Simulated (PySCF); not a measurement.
All of these have the formula C5H5N. Computed with TDDFT CAM-B3LYP/def2-SVPD, vertical, gas phase, core orbitals frozen in the response in PySCF 2.14.0, density-fitted response routines. Geometries: PBE0-D3(BJ)/def2-SVP; one conformer of each isolated species. Triplets are in the Tamm–Dancoff approximation.

A. `C(/C=C\C#C)=N\[H]`
B. `[H]/N=C\C(=C)C#C`
C. `N#C[C@]12C[C@H]1C2`
D. `C#CCCC#N`

Lowest singlet levels (six at most, fewer where fewer were computed) with oscillator strengths:

1. 260 nm (f 0.003); 227 nm (f 0.000); 226 nm (f 0.270); 198 nm (f 0.000); 189 nm (f 0.201); 183 nm (f 0.003); T1 3.14 eV
2. 191 nm (f 0.001); 180 nm (f 0.132); 169 nm (f 0.019); 166 nm (f 0.007); 157 nm (f 0.032); 155 nm (f 0.012); T1 5.39 eV
3. 191 nm (f 0.000); 183 nm (f 0.002); 182 nm (f 0.000); 164 nm (f 0.030); 163 nm (f 0.000); 163 nm (f 0.030); T1 5.34 eV
4. 279 nm (f 0.001); 249 nm (f 0.439); 239 nm (f 0.000); 203 nm (f 0.000); 184 nm (f 0.203); 176 nm (f 0.069); T1 2.84 eV

Problem. Which spectrum belongs to which structure?

Solution. 1 = B, 2 = C, 3 = D, 4 = A.
- A: S1 at 4.45 eV, HOMO-1→LUMO (92%); Löwdin shares by element: HOMO carbon 77% or more (atoms not listed hold the other 23%); LUMO carbon 52% or more, nitrogen 19% (atoms not listed hold the other 29%); HOMO -8.46 and LUMO -0.95 eV; point group Cs, 2 of its 6 listed states under f = 0.0005.
- B: S1 at 4.77 eV, HOMO-1→LUMO (83%), HOMO-1→LUMO+1 (15%); Löwdin shares by element: HOMO carbon 80% or more (atoms not listed hold the other 19%); LUMO carbon 59% or more, nitrogen 14% (atoms not listed hold the other 27%); HOMO -8.80 and LUMO -0.77 eV; point group Cs, 2 of its 6 listed states under f = 0.0005.
- C: S1 at 6.49 eV, HOMO→LUMO+2 (72%), HOMO→LUMO+5 (19%); Löwdin shares by element: HOMO carbon 56% or more, nitrogen 18% (atoms not listed hold the other 26%); LUMO carbon 52% or more, nitrogen 19% (atoms not listed hold the other 30%); HOMO -9.04 and LUMO 1.16 eV; point group Cs.
- D: S1 at 6.48 eV, HOMO→LUMO+1 (46%), HOMO→LUMO+6 (17%), HOMO-1→LUMO+2 (13%); Löwdin shares by element: HOMO carbon 90% or more; LUMO carbon 58% or more (atoms not listed hold the other 42%); HOMO -9.66 and LUMO 0.85 eV; point group Cs, 3 of its 6 listed states under f = 0.0005.
C and D have S1 within 0.02 eV of each other; their strongest listed levels stand at 6.89 eV (f 0.132) and 7.63 eV (f 0.030).

Run times: 4 timed runs behind this (TDDFT CAM-B3LYP/def2-SVPD; inputs of 11 atoms) needed 34 s to 3 min of wall time each, on one thread (processor not recorded).
